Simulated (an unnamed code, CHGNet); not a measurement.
For BiOCl (P4/nmm, No. 129), the machine-learned potential CHGNet 0.3.0 (trained on PBE and PBE+U data) gives:

| Item | Result |
|---|---|
| equilibrium lattice constant a | 3.917 Å |
| lattice parameter c | 8.158 Å |

### Question
What does r²SCAN-D4 in the unnamed code (PAW) give for the same quantities?

### Answer

- lattice constant a: 3.889 Å (drops by 0.7 %)
- lattice parameter c: 7.431 Å (decreases by 8.9 %)

Changes are worked out from the printed values.

Unless a cell is named, each level is at its own relaxed cell (CHGNet 0.3.0 20.86, r²SCAN-D4 18.73 Å³/atom).

Levels without +SOC leave out spin–orbit coupling, which shifts energies and cells of such heavy elements.

The unnamed code's density-functional and Hartree–Fock values are scalar-relativistic unless marked +SOC, with PAW data made under PBE.

The unnamed code is an electronic-structure program.
